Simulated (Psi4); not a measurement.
# M06-L/6-31G(d) (spherical functions, sweep point 4) run of C2H5NO (Acetaldoxime)

Aim: the vertical ionisation energy of C2H5NO (Acetaldoxime) at M06-L/6-31G* (spherical functions, sweep point 4), from 2 runs. 

Program for the calculation: Psi4 1.11.

4 further runs of the same task are left out: 4 set aside as unsound or not needed.

## Step 1: The structure to begin with

C2H5NO: 9 atoms, total charge 0, spin state singlet. As SMILES, `C/C=N/O`. Geometry: relaxed at PBE0-D4/def2-TZVP. This is one conformer, not always the lowest.

Bond lengths: C1–C2 1.484 Å, C2–N3 1.265 Å, N3–O4 1.386 Å, C1–H5 1.094 Å, C1–H6 1.090 Å, C1–H7 1.094 Å, C2–H8 1.092 Å, O4–H9 0.961 Å. Some angles: C1–C2–N3 120.1°, C2–N3–O4 111.8°, C1–C2–H8 119.8°, N3–C2–H8 120.1°, C2–C1–H5 110.7°, C2–C1–H6 110.4°, C2–C1–H7 110.7°, N3–O4–H9 102.9°, H5–C1–H6 109.0°, H5–C1–H7 107.0°.

## Step 2: A single-point energy at M06-L/6-31G(d) (spherical functions, sweep point 4)

File input.dat:

```
memory 1600 MB

molecule system {
  0 1
  C     -1.88836552     1.11100778     1.30043393
  C     -0.30033417    -0.41481378    -0.43573305
  N      2.08225142    -0.23173711    -0.35507954
  O      3.23691188    -1.79474849    -2.10995481
  H     -3.06078940    -0.11438512     2.48291116
  H     -0.70613396     2.28227893     2.51331685
  H     -3.17319031     2.32904965     0.23275757
  H     -1.19383448    -1.69718193    -1.78422272
  H      5.00346565    -1.46950773    -1.84441049
  units bohr
  symmetry c1
}

set {
  basis 6-31G*
  puream true
  scf_type pk
  dft_radial_points 50
  dft_spherical_points 194
}

e_tot, wfn = energy("m06-l", return_wfn=True)
```

Launch:

```console
$ psi4 input.dat output.dat -n 1
```

output.dat (excerpt; [...] marks lines left out):

```text
[...]
  Running in c1 symmetry.
[...]
  Nuclear repulsion =  118.021263546459693
[...]
  Multiplicity = 1
[...]
  Nalpha       = 16
  Nbeta        = 16
[...]
    Number of basis functions: 66
[...]
   @RKS iter   1:  -208.86305855602669   -3.02778e-01   1.03055e-02 DIIS/ADIIS
[...]
   @RKS iter   9:  -209.09768005721872   -9.00118e-09   8.89420e-07 DIIS
[...]
    Orbital Energies [Eh]
    ---------------------
    Doubly Occupied:
       1A    -19.014474     2A    -14.226314     3A    -10.082631
       4A    -10.058035     5A     -1.052396     6A     -0.827972
       7A     -0.689886     8A     -0.529249     9A     -0.495665
      10A     -0.416738    11A     -0.397229    12A     -0.369420
      13A     -0.351956    14A     -0.348709    15A     -0.233234
      16A     -0.216500
[...]
  @RKS Final Energy:  -209.09768005721872
   => Energetics <=
    Nuclear Repulsion Energy =            118.0212635464596929
    One-Electron Energy =                -517.2641106832809328
    Two-Electron Energy =                 218.3301068055590122
    DFT Exchange-Correlation Energy =     -28.1849397259565002
    Empirical Dispersion Energy =           0.0000000000000000
    VV10 Nonlocal Energy =                  0.0000000000000000
    Total Energy =                       -209.0976800572187244
[...]
 Multipole Moments:
 ------------------------------------------------------------------------------------
     Multipole            Electronic (a.u.)      Nuclear  (a.u.)        Total (a.u.)
 ------------------------------------------------------------------------------------
 L = 1.  Multiply by 2.5417464519 to convert [e a0] to [Debye]
 Dipole X            :          3.5870854           -3.7131397           -0.1260543
 Dipole Y            :         -1.5197579            1.5912147            0.0714568
 Dipole Z            :         -1.8287987            1.9126704            0.0838717
 Magnitude           :                                                    0.1674223
[...]
```

Run time: 6.6 s. Hardware: 1 thread of Intel Xeon at 2.70GHz, shared host; peak memory 0.59 GiB.

## Step 3: The doublet cation

File c2h5no.in:

```
memory 1600 mb

molecule mol {
  1 2
  C     -1.88836552     1.11100778     1.30043393
  C     -0.30033417    -0.41481378    -0.43573305
  N      2.08225142    -0.23173711    -0.35507954
  O      3.23691188    -1.79474849    -2.10995481
  H     -3.06078940    -0.11438512     2.48291116
  H     -0.70613396     2.28227893     2.51331685
  H     -3.17319031     2.32904965     0.23275757
  H     -1.19383448    -1.69718193    -1.78422272
  H      5.00346565    -1.46950773    -1.84441049
  units au
  symmetry c1
}

set basis 6-31G*
set reference uks
set puream true
set scf_type pk
set dft_radial_points 50
set dft_spherical_points 194
set maxiter 100

energy('m06-l')
```

Launch:

```console
$ psi4 c2h5no.in c2h5no.out -n 1
```

c2h5no.out (excerpt; [...] marks lines left out):

```text
[...]
  Running in c1 symmetry.
[...]
  Nuclear repulsion =  118.021263546459693
[...]
  Multiplicity = 2
[...]
  Nalpha       = 16
  Nbeta        = 15
[...]
    Number of basis functions: 66
[...]
   @UKS iter   1:  -208.60058699364748   -4.03062e-02   7.94926e-03 ADIIS/DIIS
[...]
   @UKS iter  11:  -208.74813363384592   -4.58220e-09   3.86438e-07 DIIS
[...]
   @S^2 Observed:                7.528463969E-01
[...]
    Orbital Energies [Eh]
    ---------------------
    Alpha Occupied:
       1A    -19.364244     2A    -14.539387     3A    -10.393973
       4A    -10.285430     5A     -1.381087     6A     -1.143418
       7A     -0.943533     8A     -0.813138     9A     -0.782836
      10A     -0.711474    11A     -0.699957    12A     -0.630118
      13A     -0.619077    14A     -0.579284    15A     -0.534608
      16A     -0.521544
    Alpha Virtual:
      17A     -0.309440    18A     -0.194307    19A     -0.129607
      20A     -0.068146    21A     -0.056526    22A     -0.049194
      23A     -0.038118    24A      0.025826    25A      0.093627
[...]
  @UKS Final Energy:  -208.74813363384592
   => Energetics <=
    Nuclear Repulsion Energy =            118.0212635464596929
    One-Electron Energy =                -508.2740627257421693
    Two-Electron Energy =                 209.3084973523212966
    DFT Exchange-Correlation Energy =     -27.8038318068847374
    Empirical Dispersion Energy =           0.0000000000000000
    VV10 Nonlocal Energy =                  0.0000000000000000
    Total Energy =                       -208.7481336338459244
[...]
 Multipole Moments:
 ------------------------------------------------------------------------------------
     Multipole            Electronic (a.u.)      Nuclear  (a.u.)        Total (a.u.)
 ------------------------------------------------------------------------------------
 L = 1.  Multiply by 2.5417464519 to convert [e a0] to [Debye]
 Dipole X            :          3.5130052           -3.7131397           -0.2001344
 Dipole Y            :         -1.6352615            1.5912147           -0.0440468
 Dipole Z            :         -1.9505058            1.9126704           -0.0378355
 Magnitude           :                                                    0.2083877
[...]
```

Wall time 9.9 s (1 thread of Intel Xeon at 2.70GHz, shared host); peak memory 0.59 GiB.

## Step 4: Results

Level: M06-L/6-31G* (spherical functions, sweep point 4).

| quantity | value |
| --- | --- |
| singlet C2H5NO: total energy | -209.09768 Eh |
| singlet C2H5NO: dipole moment | 0.43 D |
| singlet C2H5NO: HOMO energy | -5.89 eV |
| singlet C2H5NO: LUMO energy | -0.31 eV |
| singlet C2H5NO: HOMO–LUMO gap | 5.59 eV |
| doublet cation: total energy | -208.74813 Eh |
| doublet cation: HOMO energy (highest over α and β) | -13.92 eV |
| doublet cation: LUMO energy (lowest over α and β) | -13.03 eV |
| doublet cation: ⟨S²⟩ | 0.753 |
| vertical ionisation energy (to the doublet cation) | 9.512 eV |

Removing an electron at fixed nuclei costs 9.51 eV (918 kJ/mol). −ε(HOMO) before ionisation, 5.89 eV, is 3.62 eV below this ionisation energy.
